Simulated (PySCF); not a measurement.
Donors bound to In(H)3. All species are isolated molecules in the gas phase. One relaxed conformer stands for each flexible species; it need not be the lowest. Strings in code marks are SMILES.

Calculation: B3LYP-D3(BJ)/def2-TZVP // PBE0-D4/def2-SVP run with PySCF 2.14.0. All candidates: neutral, multiplicity 1. B3LYP has the VWN-RPA correlation part, as in Gaussian. Delta-SCF ions had no search for a lower state. Excitations are Tamm–Dancoff values on a coarser integration grid. The basis has no diffuse functions, so Rydberg states are missing or too high.

```json
{
  "vertical ionisation energy (Delta-SCF)": "9.96 eV",
  "S1 excitation (TDA)": "7.14 eV",
  "HOMO–LUMO gap": "8.23 eV"
}
```

Name which member has these values.
A. [In(H)3(H2S)]
B. `COC`
C. [In(H)3(S(CH3)2)]
D. [In(H)3(O(CH3)2)]

B, `COC`. The others give [In(H)3(H2S)]: 9.81 eV, 5.53 eV, 6.46 eV; [In(H)3(S(CH3)2)]: 9.34 eV, 5.81 eV, 6.76 eV; [In(H)3(O(CH3)2)]: 9.50 eV, 5.62 eV, 6.58 eV
